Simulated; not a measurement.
in.yaml

```yaml
crystal:
  periodic: [false, false, false]
  atoms:
    - {symbol: O, position_ang: [-0.866173, -0.231644, 0.000000]}
    - {symbol: H, position_ang: [-1.115482, 0.694932, 0.000000]}
    - {symbol: H, position_ang: [0.185827, -0.231644, 0.000000]}
    - {symbol: S, position_ang: [1.795827, -0.231644, 0.000000]}
basis:
  gaussian: {orbitals: aug-cc-pVTZ}
magnetization: {spin_polarized: false, initial_magnetization: 2}
correlation: {method: fci, electrons: all}
output: {forces: true}
```

```sh
$ dft run in.yaml --threads 1 --pin off --events-out ev --progress --plain --max-ram 2393MiB
```

(1) One thing in this input was set wrong on purpose, beside settings that are merely unusual. What is the gravest fault, and what does the program do?

Results:

(1) Too large for memory. How the run ends: out of memory.
```
1621 factors; integrals over basis functions are off by at most 2.5e-7 eV
mean field evaluation 1: about -12881.2636 eV, gradient 4.2e1 eV
mean field evaluation 2: about -12881.2640 eV, gradient 4.2e1 eV
mean field evaluation 4: about -12883.1107 eV, gradient 2.7e1 eV
mean field evaluation 8: about -12884.9664 eV, gradient 4.5e-1 eV
mean field evaluation 16: about -12884.9697 eV, gradient 4.6e-4 eV
mean field evaluation 32: about -12884.9443 eV, gradient 2.1e-3 eV
mean field evaluation 64: about -12884.8567 eV, gradient 4.8e0 eV
mean field evaluation 96: about -12884.9691 eV, gradient 3.8e-1 eV
mean field evaluation 128: about -12884.8979 eV, gradient 2.7e-6 eV
mean field -12884.96969759 eV, -473.5139026403 hartree, gradient 2.7e-6 eV, S^2 2.000000; 12 other end points of the search recorded, 0 dependent functions left out
mean field evaluation 160: about -12881.4911 eV, gradient 3.0e1 eV
mean field evaluation 192: about -12884.8699 eV, gradient 5.2e0 eV
mean field evaluation 224: about -12885.1386 eV, gradient 1.1e-4 eV
mean field evaluation 256: about -12883.1640 eV, gradient 6.6e-1 eV
mean field evaluation 288: about -12885.1080 eV, gradient 2.9e-1 eV
mean field evaluation 320: about -12885.1376 eV, gradient 1.1e-2 eV
reference -12884.96969759 eV, -473.5139026403 hartree; 14, 12 occupied and 128, 130 virtual orbitals, 1621 factors
Error: with the densities for the forces the run needs 32.34 GiB of the host's memory, and 2.33 GiB are given
refused for memory
```

Time and hardware: the calculation behind this (4 atoms in its input) lasted 45 s of wall time on one thread of Arm Neoverse V2. The machine was shared with other jobs. The program was a development build.
